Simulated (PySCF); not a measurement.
C₃H₄NS (charge -1).
SMILES: `C=NC(=C)[S-]`

Torsions of this conformer, `[CH2:1]=[N:2][C:3](=[CH2:4])[S-:5]`: C1–N2–C3–C4 180°.

The closed-shell ground state was solved at several levels (PySCF, density fitting, gas phase, non-relativistic). Isolated species at its PBE0-D3(BJ)/def2-SVP geometry (one conformer only). The geometry's basis has no diffuse functions, a weakness for an anion. No diffuse functions stand in pcSseg-1 and pcSseg-2, which bears on an anion's orbital energies.

| level | basis functions | HOMO (eV) | LUMO (eV) | gap (eV) |
| --- | --- | --- | --- | --- |
| mPW1PW91/pcSseg-2 | 243 | -0.46 | 3.37 | 3.83 |
| PBE0/pcSseg-1 | 112 | -0.18 | 3.69 | 3.87 |

Problem. What might PBE0/def2-SVPD (139 basis functions) give for the same quantities?

Solution. HOMO -0.51 eV, LUMO 3.34 eV, gap 3.85 eV.

Problem. Over all these levels, which gives the widest orbital gap and which the narrowest?

Solution. PBE0/pcSseg-1 (global hybrid, 25 % exact exchange) has the widest, 3.87 eV, and mPW1PW91/pcSseg-2 (global hybrid, 25 % exact exchange) the narrowest, 3.83 eV. Functional and basis both differ between the two, so the spread mixes both effects.

Wall time of the runs with 9 atoms in the input: PBE0/pcSseg-1 NMR shielding, 14 s; mPW1PW91/pcSseg-2 NMR shielding, 35 s; TDDFT PBE0/def2-SVPD, 53 s. They ran on one thread (processor not recorded). The times give a sense of scale, and aren't a controlled comparison.
